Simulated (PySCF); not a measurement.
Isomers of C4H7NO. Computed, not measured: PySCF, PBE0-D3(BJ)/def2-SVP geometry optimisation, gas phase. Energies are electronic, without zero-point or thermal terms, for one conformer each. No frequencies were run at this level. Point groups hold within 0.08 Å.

Question: Order them by energy at this level, lowest first, and give relative energies in kcal/mol.
A. `[CH2:1]=[C:2]([CH3:3])[NH:4][CH:5]=[O:6]` with C1–C2–N4–C5 180°, C2–N4–C5–O6 0°
B. 2-methyl-2-oxazoline (`CC1=NCCO1`)
C. `[NH2:1][C:2](=[O:3])[CH:4]1[CH2:5][CH2:6]1` with N1–C2–C4–C5 147°

Answer: C (0.0), A (4.7), B (5.7).

As drawn, the lowest has a three-membered ring, a C=O bond and an N–H bond, which the highest lacks; the highest has a C=N bond, which the lowest lacks. Neighbours under 2.5 kcal/mol apart (C=C(C)NC=O and CC1=NCCO1) can change places with a better method, another conformer or zero-point energy.

```
     SMILES      E (Eh)  E rel (kcal/mol)  dipole (D)  point group     A, B, C (MHz)
NC(=O)C1CC1  -286.08288               0.0        3.64           Cs  7504, 2743, 2380
 C=C(C)NC=O  -286.07544               4.7        2.77           Cs  7403, 2681, 1992
  CC1=NCCO1  -286.07388               5.7        1.32            –  7823, 3460, 2513
```

Question: How do the relative energies change in single points at wB97X-D/def2-SVPD (no added dispersion term) on the same geometries?

Answer: 
```
     SMILES  PBE0-D3(BJ)/def2-SVP (kcal/mol)  wB97X-D/def2-SVPD (kcal/mol)  shift
NC(=O)C1CC1                              0.0                           0.0    0.0
 C=C(C)NC=O                              4.7                           4.6   -0.1
  CC1=NCCO1                              5.7                           5.4   -0.3
```

Each column counts from its own lowest isomer. The order is unchanged; the largest shift is 0.3 kcal/mol.

Wall time of the runs with 13 atoms in the input: PBE0-D3(BJ)/def2-SVP geometry optimisation (3 runs), 29 to 50 s each; TDDFT wB97X-D/def2-SVPD (3 runs), 26 to 99 s each. They ran on one thread of AMD EPYC 9R45 or Intel Xeon Platinum 8488C (where recorded). The times give a sense of scale, and aren't a controlled comparison. Some hosts were shared with other jobs.
